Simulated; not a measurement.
**Volume per atom (Å³) in related cells**

A. Os (hcp, P6₃/mmc)
B. Ir (fcc, Fm-3m)

Plane-wave PAW calculations with the program, its default PAW set. Each column's cells are at rest at that level. No structure search was made; lower ones may exist.

| system | PBE | r2SCAN (own geometry) |
|---|---|---|
| A | 14.28 | 14.02 |
| B | 14.51 | 14.21 |

With PBE the value of B exceeds that of A by 0.23 Å³. With r2SCAN (own geometry) the value of B exceeds that of A by 0.19 Å³.
